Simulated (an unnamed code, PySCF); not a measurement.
Molecule: C₄H₇Cl₂, net charge 0, doublet state. It need not be the lowest isomer of its formula. SMILES: C[C@H](Cl)C[CH]Cl
Structure (B3LYP-D3(BJ)/def2-TZVP (unnamed code) minimum search):
```
C
H 1 1.0882
C 1 1.5145 2 110.95
H 3 1.0890 1 110.96 2 57.43
H 3 1.0908 4 108.46 1 -122.00
H 3 1.0929 4 108.47 5 -117.65
C 1 1.5341 2 109.53 3 -125.23
H 7 1.0928 1 108.67 2 -174.29
H 7 1.0960 8 107.56 1 115.19
C 7 1.4805 8 108.89 9 118.79
H 10 1.0782 7 123.47 8 32.55
Cl 10 1.7164 11 114.77 7 -160.43
Cl 1 1.8229 2 104.35 7 -116.92
```
Charge 0, spin multiplicity 2.


Property: enthalpy of formation at 298 K (from the atomisation energy, B3LYP-D3(BJ)/def2-TZVP harmonic zero-point and thermal terms from PySCF, and the atoms' enthalpies of formation in the G2/97 table; no spin-orbit terms, and no core term in the frozen-core levels), in kJ/mol. Valence correlation only, unless marked. Open shells are spin-unrestricted. Spin-orbit coupling is left out. No relativistic terms. The coupled-cluster limit lacks core correlation, which all-electron functionals hold. CBS(X,Y): correlation extrapolated as X^-3; Hartree-Fock from the larger set.

```tsv
level	program	enthalpy of formation at 298 K (kJ/mol)
BLYP/def2-TZVPD	unnamed code	90.3
revPBE/def2-TZVPD	unnamed code	73.1
PBE0/STO-3G	unnamed code	-910.3
PBE0/6-31G*	unnamed code	-50.3
PBE0/def2-SVP	unnamed code	-82.2
PBE0-D3(BJ)/def2-TZVP	unnamed code + dftd3	-70.9
PBE0/def2-TZVPD	unnamed code	-43.3
```

Task: Predict the CCSD(T)/CBS(cc-pV(T+d)Z,cc-pV(Q+d)Z) result (unnamed code).

Result: -0.4 kJ/mol, so PBE0/def2-TZVPD differs from it by -42.9 kJ/mol.
